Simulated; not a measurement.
Calculated with an electronic-structure code (gas phase, PBE0-D4/def2-TZVP geometries, no zero-point term in ΔE). CCSD(T)/CBS is the MP2 limit (def2-TZVPP, def2-QZVPP) plus CCSD(T) − MP2 in def2-TZVPP, frozen cores. This one scheme is used for every species. DFT in def2-TZVPP. HSE06 is defined as in plane-wave codes. One conformer a species, not always the lowest.

Consider the hydrogenolysis of a C–C bond: `C/C=C(\F)CF` + H₂ → `C=C(F)CF` + CH₄.

Problem. Is it downhill or uphill in electronic energy at CCSD(T)/CBS, and by how much? (Estimate.)

Solution. The program gave: Downhill: ΔE = -0.61 eV.

Problem. What do these levels give: revPBE-D4, PBE0-D4, HSE06-D4, B2PLYP, r2SCANh, r2SCAN0, BHLYP, LC-ωPBE, CCSD(T)/def2-SVP, HF/def2-TZVPP, CCSD(T)/def2-TZVPP, HF/CBS(def2)? (Estimate.)

Solution. The calculation gave: revPBE-D4 -0.53, PBE0-D4 -0.60, HSE06-D4 -0.60, B2PLYP -0.66, r2SCANh -0.63, r2SCAN0 -0.64, BHLYP -0.72, LC-ωPBE -0.65, CCSD(T)/def2-SVP -0.59, HF/def2-TZVPP -0.80, CCSD(T)/def2-TZVPP -0.62, HF/CBS(def2) -0.80 eV.

Largest T1 diagnostic among the species: 0.012.

In def2-TZVPP, CCSD(T) changes the Hartree–Fock value by +0.18 eV (the triples alone add +0.04 eV) and MP2 changes it by +0.22 eV. The D4 term adds +0.07 eV with B3LYP and +0.04 eV with PBE0; it sums over pairs of atoms, weighted by their polarisabilities, and B3LYP, whose exchange is more repulsive, gets the larger term. Leaving LDA and LC-ωPBE aside and taking each functional with its dispersion term where it has one, the values, not all of them listed here, spread over 0.13 eV, from BHLYP-D4 to revPBE-D4. LDA lies +0.10 eV from PBE without D4.

B3LYP here is the variant with VWN-RPA as its local correlation; programs differ in this.

Wall times of runs on species here (2 to 12 atoms): revPBE-D4/def2-TZVPP single point (4 runs), 0.1 to 3.6 s each; BHLYP-D4/def2-TZVPP single point (4 runs), 0.1 to 5.5 s each; PBE0-D4/def2-TZVP relaxation (4 runs), 0.15 to 33 s each; CCSD(T)/def2-TZVPP single point (4 runs), 0.1 s to 8.4 min each. They ran on 2 to 4 threads (processor not recorded). The program was a development build.
